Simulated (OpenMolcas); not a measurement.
# doublet HF+: levels of theory compared

We compute a comparison of 6 runs (UHF/3-21G, U-r2SCAN/3-21G, UPBE/3-21G, USVWN5/3-21G, ROMP2/3-21G, ROCCSD(T)/3-21G) of doublet HF+. 

The calculation is run with OpenMolcas 26.06.

1 further run of the same task is left out (set aside as unsound or not needed).

## (1) The system as given

HF+ has 2 atoms, charge +1, and is taken as a doublet. As SMILES of the parent species, `F`. Geometry: relaxed at PBE0-D4/def2-TZVP. That shape belongs to the parent species and isn't relaxed for this state.

Bond lengths: F1–H2 0.920 Å.

## (2) A single-point energy at UHF/3-21G (run 1)

mol.input reads:

```
* FH Hartree-Fock
>>> EXPORT MOLCAS_PRINT=2

&GATEWAY
 BASLIB = $CurrDir
 BASISSET
 F.3-21G....
 F1 -0.390000 0.144600 -0.196400 angstrom
 End of Basis
 BASISSET
 H.3-21G....
 H2 0.390000 -0.144600 0.196400 angstrom
 End of Basis

&SEWARD

&SCF
 UHF
 CHARGE = 1
 SPIN = 2
 THRESHOLDS = 1e-10 1e-07 1e-07 1e-05
 PRORBITALS = 1 1
```

The basis set 3-21G is read from a file made from the Basis Set Exchange's data (not shown).

Command:

```
$ export MOLCAS_MEM=1860
$ pymolcas mol.input > mol.log
```

The log of the run:

```text
--- Start Module: gateway ---
[...]
--- Stop Module: gateway /rc=_RC_ALL_IS_WELL_ ---
--- Start Module: seward ---
[...]
      Basis functions           11
--- Stop Module: seward /rc=_RC_ALL_IS_WELL_ ---
[...]
--- Start Module: scf ---
[...]
       Convergence after  20 Iterations
[...]
::    Total SCF energy                                -98.9562472847
[...]
      Total spin, S                                     0.5009406568
[...]
      Total electronic charge=    9.000000
      Total            charge=    1.000000
[...]
      Dipole Moment (debye):
      Origin of the operator (angstrom)=   -0.3507    0.1300   -0.1766
                   X=  2.3244E+00               Y= -8.6180E-01               Z=  1.1705E+00           Total=  2.7414E+00
      Center of Charge (angstrom)
[...]
--- Stop Module: scf /rc=_RC_ALL_IS_WELL_ ---
[...]
```

It took 3.3 s on 1 thread of Intel Xeon Platinum 8259CL at 2.50GHz (Skylake/Cascade Lake), shared host; peak memory 0.37 GiB.

## (3) A single-point energy at U-r2SCAN/3-21G (run 2)

mol.input reads:

```
* FH Kohn-Sham DFT

&gateway
  baslib=$CurrDir
  basisset
  F.3-21G....
  F1 -0.390000 0.144600 -0.196400 angstrom
  End of Basis
  basisset
  H.3-21G....
  H2 0.390000 -0.144600 0.196400 angstrom
  End of Basis

&seward
  gridinput
  Grid=UltraFine
  End of Grid

&scf
  uhf
  charge=1
  spin=2
  ksdft=2
  1.0 MGGA_X_R2SCAN
  1.0 MGGA_C_R2SCAN
  thresholds=1e-10 1e-07 1e-07 1e-05
  prorbitals=1 1
```

The basis set 3-21G is read from a file made from the Basis Set Exchange's data (not shown).

Command:

```
$ export MOLCAS_MEM=1860
$ pymolcas mol.input > mol.log
```

The log of the run:

```text
--- Start Module: gateway ---
[...]
--- Stop Module: gateway /rc=_RC_ALL_IS_WELL_ ---
--- Start Module: seward ---
[...]
      Basis functions           11
--- Stop Module: seward /rc=_RC_ALL_IS_WELL_ ---
--- Start Module: scf ---
[...]
       Convergence after  50 Iterations
[...]
::    Total KS-DFT energy                             -99.2634621317
[...]
      Total spin, S                                     0.5005059278
[...]
      Total electronic charge=    9.000000
      Total            charge=    1.000000
[...]
      Dipole Moment (debye):
      Origin of the operator (angstrom)=   -0.3507    0.1300   -0.1766
                   X=  2.2177E+00               Y= -8.2225E-01               Z=  1.1168E+00           Total=  2.6156E+00
      Center of Charge (angstrom)
[...]
--- Stop Module: scf /rc=_RC_ALL_IS_WELL_ ---
[...]
```

Run time: 17 s. Hardware: 1 thread of Intel Xeon Platinum 8259CL at 2.50GHz (Skylake/Cascade Lake), shared host; peak memory 0.37 GiB.

Runs 3 to 5 aren't shown in full; the table further down has their settings and results.

## (4) The energy at ROCCSD(T)/3-21G (run 6)

mol.input reads:

```
* FH CCSD(T)
&GATEWAY
BASLIB=$CurrDir
BASISSET
F.3-21G....
F1 -0.390000 0.144600 -0.196400 angstrom
End of Basis
BASISSET
H.3-21G....
H2 0.390000 -0.144600 0.196400 angstrom
End of Basis
&SEWARD
&SCF
UHF
CHARGE=1
SPIN=2
THRESHOLDS=1e-10 1e-07 1e-07 1e-05
PRORBITALS=1 1
&RASSCF
FILEORB=$Project.UnaOrb
SPIN=2
NACTEL=1 0 0
INACTIVE=4
RAS2=1
OUTORBITALS=Canonical
ORBLISTING=Nothing
&MOTRA
JOBIPH
FROZEN=1
&CCSDT
CCT
TRIPLES=3
ITERATIONS=80
ACCURACY=1e-08
EXTRAPOLATION=5 4
```

The basis set 3-21G is read from a file made from the Basis Set Exchange's data (not shown).

Command:

```
$ export MOLCAS_MEM=1860
$ pymolcas mol.input > mol.log
```

The log of the run:

```text
--- Start Module: gateway ---
[...]
--- Stop Module: gateway /rc=_RC_ALL_IS_WELL_ ---
[...]
      Basis functions           11
[...]
       Convergence after  20 Iterations
[...]
::    Total SCF energy                                -98.9562472847
[...]
      Total spin, S                                     0.5009406568
[...]
      Number of active orbitals                  1
[...]
      Spin quantum number                      0.5
[...]
      Active orbitals                            1
[...]
      Number of CSFs                             1
[...]
      Number of root(s) required                 1
[...]
      Convergence after  5 iterations
[...]
      printout of CI-coefficients larger than  0.05 for root  1
      energy=     -98.955137
      conf/sym  1     Coeff  Weight
             1  u   1.00000 1.00000
      Natural orbitals and occupation numbers for root  1
      sym 1:   1.000000
      ************************************************************************************************************************
      *                                                    Final results                                                     *
[...]
::    RASSCF root number  1 Total energy:    -98.95513697
[...]
      Total electronic charge=    9.000000
      Total            charge=    1.000000
[...]
      Dipole Moment (debye):
      Origin of the operator (angstrom)=   -0.3507    0.1300   -0.1766
                   X=  2.3263E+00               Y= -8.6251E-01               Z=  1.1715E+00           Total=  2.7437E+00
      Center of Charge (angstrom)
[...]
--- Start Module: motra ---
[...]
--- Start Module: ccsdt ---
[...]
      Convergence after                    13  Iterations
      Total energy (diff) :     -99.05113419       0.00000001
[...]
 METHOD                       : CCSD+T(CCSD)+<T3(1)WT1>+<T3(1)UT2> = CCSD(T)
[...]
       CCSD     =       -99.0511341943291
[...]
```

It took 3.6 s on 1 thread of Intel Xeon Platinum 8259CL at 2.50GHz (Skylake/Cascade Lake), shared host; peak memory 0.37 GiB.

## (5) All runs side by side

```
run            level  integration grid  frozen core orbitals  energy (Eh)  HOMO energy (eV)  LUMO energy (eV)   ⟨S²⟩  wall time
  1        UHF/3-21G                 –                     –   -98.956247            -33.06            -11.43  0.752      3.3 s
  2   U-r2SCAN/3-21G         UltraFine                     –   -99.263462            -24.46            -21.88  0.751       17 s
  3       UPBE/3-21G         UltraFine                     –   -99.206002            -23.69            -22.81  0.751      6.6 s
  4     USVWN5/3-21G         UltraFine                     –   -98.646156            -23.64            -23.58  0.751      8.4 s
  5      ROMP2/3-21G                 –                     1   -99.045787                 –                 –      –      3.9 s
  6  ROCCSD(T)/3-21G                 –                     1   -99.051426                 –                 –      –      3.6 s
```

## (6) Outcome

```
             quantity         value
  run 6: total energy  -99.05143 Eh
run 6: (T) correction     -0.29 mEh
```

In words: Totals of different functionals can't be ranked against each other. All runs together took 43 s, the longest 17 s.
